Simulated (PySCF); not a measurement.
Gas-phase reaction: 4 C2H5OH + 2 CO → 3 CH3COOH + 2 C2H6

Method: PySCF energies plus ideal-gas RRHO corrections (1 bar). 'Table' is the NASA 1993 thermochemical table (part measured, part estimated). † marks an energy on the PBE0/def2-TZVP geometry and frequencies; other levels use their own. MP2 and CCSD(T) freeze the core. 6-31G* has spherical d functions here. All species are closed-shell singlets. MP2 isn't extrapolated to the basis-set limit. CCSD(T) isn't extrapolated to the basis-set limit.

| level | ΔH°(298 K), kJ |
|---|---|
| table | -303.6 |
| BLYP/def2-TZVP† | -345.1 |
| CCSD(T)/def2-TZVPP† | ___ |
| HF/6-31G* | -287.1 |
| M06-2X/def2-TZVP† | -313.8 |
| MP2/def2-TZVPP† | ___ |
| PBE/def2-TZVP† | -398.5 |
| PBE0/def2-QZVP† | -372.6 |
| PBE0/def2-SVP† | -427.0 |
| LDA/def2-TZVP† | -483.0 |
| ωB97M-V/def2-TZVP† | ___ |
| ωB97X-V/def2-TZVP† | ___ |

Complete the blanks.


- CCSD(T)/def2-TZVPP†, ΔH°(298 K), kJ: -287.3
- MP2/def2-TZVPP†, ΔH°(298 K), kJ: -312.7
- ωB97M-V/def2-TZVP†, ΔH°(298 K), kJ: -322.1
- ωB97X-V/def2-TZVP†, ΔH°(298 K), kJ: -338.5
